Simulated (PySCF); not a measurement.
# CS (SMILES [C-]#[S+]) at 6 levels

Wanted: a comparison of 6 runs (HF/STO-3G, HF/3-21G, B2PLYP/6-31G, B3LYP/6-31G*, B3LYP/pcseg-1, CCSD(T)/aug-cc-pVDZ) of CS. The job is set up through a Python script.

The results are computed with PySCF 2.14.0.

**1. The structure to begin with**

The species is CS (2 atoms), meant as a singlet with charge 0. As SMILES, `[C-]#[S+]`. The bond length is the measured one.

Bond lengths: C1–S2 1.535 Å.

**2. Energy and gradient at HF/STO-3G (run 1)**

mol.xyz

```xyz
2

C      0.000000     0.000000     0.000000
S      0.000000     0.000000     1.534941
```

run.py

```python
from pyscf import gto, scf

molecule = gto.M(
    atom='mol.xyz',
    max_memory=1860,
    verbose=3,
    basis='sto-3g',
)

myscf = scf.RHF(molecule)
myscf.conv_tol = 1e-10
myscf.kernel()
if not myscf.converged:
    myscf = myscf.newton().run(myscf.mo_coeff, myscf.mo_occ)

energy = myscf.e_tot
print(f'total energy: {energy:.8f} hartree')
grad = myscf.nuc_grad_method().kernel()
dip = myscf.dip_moment()
pop, q = myscf.mulliken_pop()
```

On the command line:

```bash
OMP_NUM_THREADS=1 python run.py
```

Log:

```text
converged SCF energy = -430.47130381398
total energy: -430.47130381 hartree
--------------- RHF gradients ---------------
         x                y                z
0 C     0.0000000000    -0.0000000000    -0.0238754619
1 S    -0.0000000000     0.0000000000     0.0238754619
----------------------------------------------
Dipole moment(X, Y, Z, Debye): -0.00000,  0.00000,  0.93292
 ** Mulliken pop  **
pop of  0 C 1s            1.99771
pop of  0 C 2s            1.81304
pop of  0 C 2px           0.54406
pop of  0 C 2py           0.54406
pop of  0 C 2pz           1.21679
pop of  1 S 1s            1.99993
pop of  1 S 2s            1.99785
pop of  1 S 3s            1.86689
pop of  1 S 2px           1.99037
pop of  1 S 2py           1.99037
pop of  1 S 2pz           1.98223
pop of  1 S 3px           1.46557
pop of  1 S 3py           1.46557
pop of  1 S 3pz           1.12556
 ** Mulliken atomic charges  **
charge of    0C =     -0.11567
charge of    1S =      0.11567
```

Run time: 1 s. Hardware: 1 thread of Intel Xeon at 2.70GHz, shared host; peak memory 0.12 GiB.

**3. Energy and gradient at HF/3-21G (run 2)**

geometry.xyz

```xyz
2
CS
C      0.000000     0.000000     0.000000
S      0.000000     0.000000     1.534941
```

run.py

```python
# carbon monosulfide
from pyscf import gto, scf

mol = gto.M(
    atom='geometry.xyz',
    basis='3-21g',
    verbose=4,
    spin=0,
    max_memory=1860,
)

calc0 = scf.RHF(mol)
calc0.conv_tol = 1e-10
calc0.kernel()
if not calc0.converged:
    calc0 = calc0.newton().run(calc0.mo_coeff, calc0.mo_occ)

e_final = calc0.e_tot
print('Final energy', e_final)
grad = calc0.nuc_grad_method().kernel()
dip = calc0.dip_moment()
pop, q = calc0.mulliken_pop()
```

On the command line:

```bash
OMP_NUM_THREADS=1 python run.py
```

Log:

```text
PySCF version 2.14.0

[... 54 lines left out ...]
converged SCF energy = -433.122086163128
Final energy -433.12208616312813
[... 8 lines left out ...]
Dipole moment(X, Y, Z, Debye):  0.00000,  0.00000,  0.98864
[... 25 lines left out ...]
charge of    1S =      0.26474
```

Run time: 1 s. Hardware: 1 thread of Intel Xeon at 2.70GHz, shared host; peak memory 0.12 GiB.

**4. The energy at B2PLYP/6-31G (run 3)**

input.py

```python
from pyscf import gto, dft, mp

mol = gto.M(
    atom='''
C      0.000000     0.000000     0.000000
S      0.000000     0.000000     2.900618
''',
    basis='6-31g',
    verbose=4,
    max_memory=1860,
    unit='bohr',
    charge=0,
)

mf = dft.RKS(mol, xc='0.53*HF + 0.47*B88, 0.73*LYP')
mf.grids.level = 5
mf.conv_tol = 1e-10
mf.kernel()
if not mf.converged:
    mf = mf.newton().run(mf.mo_coeff, mf.mo_occ)

pt = mp.MP2(mf, frozen=6).run()
e_final = mf.e_tot + 0.27 * pt.e_corr
print('PT2 part  %.8f' % (0.27 * pt.e_corr))
print(f'total energy: {e_final:.8f} hartree')
dip = mf.dip_moment()
pop, q = mf.mulliken_pop()
```

On the command line:

```bash
OMP_NUM_THREADS=1 python input.py
```

Log:

```text
PySCF version 2.14.0

[... 70 lines left out ...]
converged SCF energy = -435.879677137809
[... 9 lines left out ...]
total energy: -435.93494961 hartree
Dipole moment(X, Y, Z, Debye): -0.00000, -0.00000,  1.19233
[... 25 lines left out ...]
charge of    1S =      0.14683
```

Wall time 3.6 s (1 thread of Intel Xeon at 2.70GHz, shared host); peak memory 0.18 GiB.

Runs 4 to 5 aren't shown in full; the table further down has their settings and results.

**5. The energy at CCSD(T)/aug-cc-pVDZ (run 6)**

geometry.xyz, as its differences from that of step 3:

```diff
@@ -1,3 +1,3 @@
 2
-CS
+
 C      0.000000     0.000000     0.000000
```

input.py

```python
from pyscf import gto, cc

system = gto.M(
    atom='geometry.xyz',
    verbose=4,
    spin=0,
    basis='aug-cc-pvdz',
    max_memory=1860,
)

mf = system.RHF()
mf.conv_tol = 1e-10
mf.kernel()
if not mf.converged:
    mf = mf.newton().run(mf.mo_coeff, mf.mo_occ)

mycc = cc.CCSD(mf, frozen=6)
mycc.kernel()
e_t = mycc.ccsd_t()
energy = mycc.e_tot + e_t
print('E(%s) = %.9f' % ('CCSD(T)', energy))
dip = mf.dip_moment()
pop, q = mf.mulliken_pop()
```

On the command line:

```bash
OMP_NUM_THREADS=1 python input.py
```

Log:

```text
PySCF version 2.14.0

[... 54 lines left out ...]
converged SCF energy = -435.334075324109
[... 12 lines left out ...]
Init t2, MP2 energy = -435.587932280924  E_corr(MP2) -0.253856956814498
[... 12 lines left out ...]
CCSD converged
[... 3 lines left out ...]
Dipole moment(X, Y, Z, Debye):  0.00000,  0.00000,  1.55993
[... 53 lines left out ...]
charge of    1S =      0.35138
```

Wall time 2.7 s (1 thread of Intel Xeon at 2.70GHz, shared host); peak memory 0.15 GiB.

**6. Overview of the runs**

```
run                               level      task  frozen core orbitals  energy (Eh)  dipole moment (D) of the reference  HOMO energy (eV)  LUMO energy (eV)  wall time
  1                           HF/STO-3G  gradient                     –  -430.471304                                0.93             -9.27              6.84        1 s
  2                            HF/3-21G  gradient                     –  -433.122086                                0.99            -12.70              1.86        1 s
  3                        B2PLYP/6-31G    energy                     6  -435.934950                                1.19            -10.19             -0.59      3.6 s
  4  B3LYP/6-31G* (spherical functions)  gradient                     –  -436.204870                                1.57             -8.39             -2.19      4.5 s
  5                       B3LYP/pcseg-1  gradient                     –  -436.207874                                1.84             -8.61             -2.46      6.3 s
  6                 CCSD(T)/aug-cc-pVDZ    energy                     6  -435.620585                                1.56            -12.65              1.31      2.7 s
```

**7. What came out**

| quantity | value |
| --- | --- |
| run 6: total energy | -435.62058 Eh |
| run 6: dipole moment (Hartree–Fock density) | 1.56 D |
| run 6: HOMO energy (Hartree–Fock orbitals) | -12.65 eV |
| run 6: LUMO energy (Hartree–Fock orbitals) | 1.31 eV |
| run 6: HOMO–LUMO gap (Hartree–Fock orbitals) | 13.96 eV |
| run 6: correlation energy (6 core orbitals frozen) | -286.5 mEh |
| run 6: (T) correction | -15.83 mEh |
| run 6: T1 diagnostic | 0.026 |

**Reading.** Over runs 1, 2, 3, 4, 5 the dipole moment (its size) runs from 0.93 D (HF/STO-3G) to 1.84 D (B3LYP/pcseg-1). The two ends differ in method and basis. Over runs 1, 2, 3, 4, 5 the HOMO–LUMO gap runs from 6.15 eV (B3LYP/pcseg-1) to 16.11 eV (HF/STO-3G). Totals of different functionals can't be ranked against each other. In run 1 the basis is minimal, so the values are rough. All runs together took 19 s, the longest 6.3 s.
